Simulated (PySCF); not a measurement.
Molecule: `S(SC)C`, C₂H₆S₂.

Mapped SMILES: `[CH3:1][S:2][S:3][CH3:4]`. Hydrogens are named by the atom that carries them.

Spin–spin couplings on one PBE0-D3(BJ)/def2-SVP geometry, PySCF 2.14, gas phase, non-relativistic, equivalent pairs averaged (without the spin–dipole term); isotopes ¹³C, ¹H, ³³S; functional B3LYP.

Problem. How do the couplings (Hz) change with the basis set? Times are CPU seconds on shared hosts with different chips, so compare them loosely. Far from the basis limit: 6-31G*, pcJ-0, def2-TZVP, cc-pVTZ.

Solution. 
```
basis set  functions  ¹J(C1,H(C1))  ¹J(C1,S2)  ²J(H(C1),H(C1))  ²J(S2,H(C1))  core-s
   6-31G*         76         150.9      -11.6            -14.0           2.4     4.7
    pcJ-0         78         124.8      -34.8            -12.4           5.5     4.3
def2-TZVP        172         139.1      -16.8            -10.9           3.1      13
    pcJ-1        176         147.6      -20.1            -12.5           4.1      13
  cc-pVTZ        212         131.5      -17.8            -10.0           3.6      18
```

The Fermi-contact term samples the wavefunction at the nucleus, which is why sets with added tight s functions (names with J) are made for couplings.

Hardware used for the timed runs behind this: one thread of AMD EPYC 7R43 (where recorded). Some machines were shared with other jobs.
